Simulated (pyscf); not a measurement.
This saddle point was located with ωB97X-D3(BJ)/def2-SVP in PySCF.

```xyz
13

O      0.0849     0.3501     0.5379
Nb    -0.9078     0.4142    -1.1975
Cl     0.9869     1.3058    -2.1847
Cl    -2.2701     1.4456    -2.7219
Cl    -0.4839    -1.6420    -2.0528
Cl    -2.7669    -0.3983    -0.0388
H      0.5271     0.1448     1.5994
O     -1.1377     2.2171    -0.0745
Si    -0.3108     1.7721     1.4924
H     -1.7977     2.9068    -0.2106
H      0.5738     0.7414     2.5440
H     -1.4979     1.7960     2.3733
H      0.6595     2.8824     1.5808
```
Charge 0, spin multiplicity 1.

Surface: singlet, charge 0. Lowest wavenumbers (cm⁻¹): 1558i, 44, 57, 90, 120.

### Question
What reaction is this the transition state of?

### Answer
silanol (HO–SiH₃) + HO–Nb(Cl)(Cl)(Cl)–Cl ⇌ HO–SiH₂–O–Nb(Cl)(Cl)(Cl)–Cl + hydrogen (H₂), a multi-bond step read from left to right: H–O, Nb–O, H–Si broken and Nb–O, H–H, O–Si formed. At ωB97M-D3(BJ)/def2-TZVP it lies +66.3 kJ/mol from the left side and +183.1 kJ/mol from the right (each side as separated species at their lowest minima found). On the reactant side the descent ends in an adduct with a Nb–O contact (not fully relaxed), 81.9 kJ/mol under the separated species and 129.1 kJ/mol under the saddle at ωB97X-D3(BJ)/def2-TZVP. On the product side the descent ends in an adduct with a Nb–O, Nb–Si contact, 14.7 kJ/mol under the separated species and 188.6 kJ/mol under the saddle at ωB97X-D3(BJ)/def2-TZVP. What is counted as formed (Nb–O) is already present as a longer contact in the reactant adduct; forming that adduct is a step of its own. What is counted as broken (Nb–O) persists as a longer contact in the product adduct; parting that adduct is a step of its own. At ωB97X-D3(BJ)/def2-TZVP the barrier from the zero used here is 47.2 kJ/mol. One saddle was located; it need not be the lowest between these sides. Elements past Kr carry the def2 core potentials, without spin-orbit coupling.
